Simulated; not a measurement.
PBE-D3(BJ) against CCSD(T) for CH3O, multiplicity 2. Each level is taken at its own relaxed geometries (where no basis is named, def2-TZVP; correlated levels with the program's default frozen cores; DFT functionals carry a dispersion term only where D3 is named).

The structure compared is the lowest at CCSD(T) among those that both levels reach and that pass the checks made (modes over 15 cm⁻¹, clear bonding, no singlet with degenerate open orbitals and, where defined, T1 under 0.022 for singlets or 0.03 for open shells and <S²> within 0.1 of the pure value). Its geometry at CCSD(T):

```xyz
5

C     -0.0506    -0.0256     0.0141
O      1.3113    -0.1993    -0.0888
H     -0.4141    -0.1226     1.0460
H     -0.2328     1.0195    -0.2991
H     -0.6138    -0.6721    -0.6722
```
Charge 0, spin multiplicity 2.

| quantity | HF/6-31G* | HF | PBE-D3(BJ) | MP2 | CCSD(T) | PBE-D3(BJ) − CCSD(T) |
|---|---|---|---|---|---|---|
| mean C–H bond (Å) | 1.086 | 1.086 | 1.115 | 1.096 | 1.101 | +0.014 |
| mean O–C bond (Å) | 1.382 | 1.378 | 1.353 | 1.375 | 1.377 | -0.024 |
| highest mode (cm⁻¹) | 3268 | 3214 | 2899 | 3126 | 3056 | -157 |
| harmonic zero-point energy (kcal/mol) | 25.27 | 24.85 | 21.62 | 23.62 | 23.13 | -1.51 |

The ab initio and DFT runs are unrestricted. Only some starts were tried; other isomers or loose complexes may lie lower. Modes are matched by rank, not by symmetry. 

CCSD(T) is a level with limits of its own, so these are differences from it and not errors. Differences are taken before rounding.
Like structures have the same bonds, angles within 12° and torsions within 30°; open shells and d-metal species must also agree within 0.045 Å and 12 % in the top mode, and such a diatomic may not be both longer by over 0.015 Å and stiffer by over 3 % at one level, to screen out the grossest mismatches of electronic state.
Bonds are judged by distance (1.2 times the sum of covalent radii, 1.32 for bridging hydrogen, 1.5 where pieces are held stiffly; atoms across a flat four-ring of two O, N, S or halogen bridges, and doubly bridged s-block atoms, are not joined).
